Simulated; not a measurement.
The gradient vanishes at this geometry of SiH4.

```xyz
5

Si     0.0000     0.0000     0.0000
H     -0.1741     1.2243    -0.8142
H     -0.7549     0.1379     1.2662
H      1.4369    -0.1926     0.3005
H     -0.5079    -1.1695    -0.7526
```
Charge 0, spin multiplicity 1.

Task: A frequency calculation with frozen-core CCSD(T)/def2-TZVP, unrestricted follows. What does it show?

Result: Minimum. Harmonic wavenumbers (cm⁻¹): 930, 930, 930, 980, 980, 2265, 2272, 2272, 2272. No other multiplicity that converged ends lower. At this point <S²> of the reference = 0.00.
